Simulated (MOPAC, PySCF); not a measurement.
C5H5N, SMILES `c1ccncc1`, neutral singlet in the gas phase. 

Cartesian coordinates (Å):
```xyz
11

C      0.0880     1.1893    -0.0205
C     -1.1584     0.5681    -0.0174
C     -1.2033    -0.8263     0.0070
N     -0.1180    -1.5958     0.0275
C      1.0687    -0.9940     0.0244
C      1.2294     0.3918     0.0009
H      0.1686     2.2793    -0.0393
H     -2.0821     1.1509    -0.0336
H     -2.1689    -1.3461     0.0100
H      1.9473    -1.6500     0.0416
H      2.2288     0.8327    -0.0006
```
Charge 0, spin multiplicity 1.

All levels are single points at this geometry (PBE0-D3(BJ)/def2-SVP); Pople sets use spherical d functions. Orbital energies aren't observables, and empty levels follow the basis.

| level | HOMO (eV) | LUMO (eV) | gap (eV) | dipole (D) | vertical IE, Delta-SCF (eV) |
|---|---|---|---|---|---|
| PBE-D3(BJ)/def2-TZVP in PySCF | -5.83 | -1.78 | 4.05 | 2.15 | 9.26 |
| PBE0-D3(BJ)/def2-TZVP in PySCF | -7.40 | -0.83 | 6.57 | 2.21 | 9.45 |
| ωB97X-D3(BJ)/def2-TZVP in PySCF | -9.84 | 1.26 | 11.11 | 2.23 | 9.71 |
| B3LYP/3-21G in PySCF | -6.54 | -0.48 | 6.06 | 2.23 | – |
| B3LYP/6-311+G** in PySCF | -7.20 | -1.11 | 6.09 | 2.34 | – |
| B3LYP/6-31G* in PySCF | -6.82 | -0.57 | 6.25 | 2.16 | 9.48 |
| SVWN5/6-31G* in PySCF | -5.56 | -1.56 | 4.00 | 2.16 | – |
| HF/3-21G in PySCF | -9.62 | 3.48 | 13.10 | 2.43 | – |
| HF/6-31G* in PySCF | -9.32 | 3.38 | 12.70 | 2.32 | – |
| HF/STO-3G in PySCF | -8.13 | 6.71 | 14.83 | 2.04 | – |
| AM1 in MOPAC | -10.02 | 0.16 | 10.17 | 1.97 | – |
| PM3 in MOPAC | -10.11 | -0.02 | 10.09 | 1.95 | – |
| PM7 in MOPAC | -10.27 | -0.24 | 10.03 | 2.40 | – |
